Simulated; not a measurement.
**Ti₃As: from a trial structure to a relaxed crystal**

Level of theory: DFT PBE, scalar-relativistic, plane waves, PAW. Cutoff 420 eV, Γ-centred k mesh, Gaussian smearing, no spin polarisation in the final step.

Ti₃As was placed on the ReO3 structure type (Pm-3m, No. 221), with As in place of Re, Ti in place of O, at a guessed volume.

```xyz
4
Lattice="4.1454 0.0000 0.0000 0.0000 4.1454 0.0000 0.0000 0.0000 4.1454" Properties=species:S:1:pos:R:3 pbc="T T T"
Ti    2.0727    0.0000    0.0000
Ti    0.0000    2.0727    0.0000
Ti    0.0000    0.0000    2.0727
As    0.0000    0.0000    0.0000
```

Cell and atoms relax at zero pressure; the relaxation can't lower the symmetry of the start. After a coarse first stage the cell is made exact in the group found at 0.06 Å.

Formation energies are uncorrected and refer to the elements' standard structures at the same level.

Task: What does it relax into?

Result: It keeps Pm-3m (No. 221). The result has the ReO3 structure. Conventional cell: a = 4.782 Å. Ti has 2 As at 2.39 Å; around As lie 6 Ti at 2.39 Å.

```
Ti As
1.0
     4.78190    0.00000    0.00000
     0.00000    4.78190    0.00000
     0.00000    0.00000    4.78190
Ti As
3 1
Direct
  0.50000 0.00000 0.00000
  0.00000 0.50000 0.00000
  0.00000 0.00000 0.50000
  0.00000 0.00000 0.00000
```

Task: What are its volume, energy, density and gap?

Result: The volume per atom is 27.34 Å³, the density is 3.32 g/cm³ and the energy over the elements is 0.87 eV/atom. The gap on the 10×10×10 mesh is 0 eV (a metal).

The final run used a 10×10×10 mesh on its 4-atom cell and 0.10 eV smearing. For metals, differences of a few meV/atom aren't resolved. A structure relaxed within its symmetry needn't be a true minimum. The steps took about 60 core-seconds in all.

Cost: 3 runs of about 1 core-minutes in all, on Arm Neoverse V1 (shared hosts).